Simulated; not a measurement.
C3H4S can be A, `CC1=CS1`, or B, `CC=C=S`.

Program: an electronic-structure code. Geometries: PBE0-D4/def2-TZVP. ΔE: electronic, gas phase. CCSD(T)/CBS is the MP2 limit (def2-TZVPP, def2-QZVPP) plus CCSD(T) − MP2 in def2-TZVPP, frozen cores. DFT in def2-TZVPP.

Problem. Which isomer does CCSD(T)/CBS put lower? Give the gap. (Estimate.)

Solution. Computed: B, by 106.3 kJ/mol.

Problem. Give E(B) − E(A) in kJ/mol with LDA (SPW92), HF/def2-TZVPP, B2PLYP, PBE0-D4, PBE-D4, ωB97M-V, CCSD(T)/def2-SVP. (Estimate.)

Solution. Computed: LDA (SPW92) -109.0, HF/def2-TZVPP -121.1, B2PLYP -120.8, PBE0-D4 -108.1, PBE-D4 -114.2, ωB97M-V -107.3, CCSD(T)/def2-SVP -128.5. None reverses the order clearly.

Problem. Does the order hold for the free energy at 298.15 K (harmonic terms from PBE0-D4)? (Estimate.)

Solution. The program gave: Yes: G(B) − G(A) = -104.5 kJ/mol.

Largest T1 diagnostic: 0.016.

At CCSD(T), def2-SVP lies −22.3 kJ/mol from the extrapolated value and def2-TZVPP −7.9 kJ/mol. From BLYP to BHLYP (50 % exact exchange), in def2-TZVPP and without D4, E(B) − E(A) moves by +11.5 kJ/mol.

Wall-clock times of runs on species here (8 atoms): CCSD(T)/def2-SVP single point (2 runs), 1.6 to 1.9 s each; PBE0-D4/def2-TZVP vibrational analysis (2 runs), 62 to 80 s each. They ran on 2 threads of Arm Neoverse V2 or Intel Xeon 6975P-C. The hosts were shared with other jobs. The program was a development build.
